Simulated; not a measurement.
Input:

Input:
```yaml
crystal:
  periodic: [false, false, false]
  atoms:
    - {symbol: N, position_ang: [-0.75531137, -0.07074369, -0.16622209]}
    - {symbol: C, position_ang: [0.64154339, 0.05409500, 0.15511033]}
    - {symbol: O, position_ang: [1.49719831, -0.87184882, -0.13434266]}
    - {symbol: H, position_ang: [-1.09364108, -0.95825169, 0.19388923]}
    - {symbol: H, position_ang: [-1.29136258, 0.69096088, 0.23360846]}
    - {symbol: H, position_ang: [1.00151827, 1.00991993, -0.30549148]}
basis:
  gaussian:
    orbitals: def2-TZVP
hamiltonian:
  xc: b3lyp
  dispersion: d3bj
magnetization: {spin_polarized: true, initial_magnetization: 2}
relax: {f_tol: 0.002, max_steps: 150}
```

Task: What final total energy does it print?

Result: -169.83301 Eh (B3LYP-D3(BJ)/def2-TZVP), for formamide relaxed in its triplet state (unrestricted, ⟨S²⟩ = 2.009). This is an excited state; the ground state is the closed-shell singlet. The basis has 111 functions.
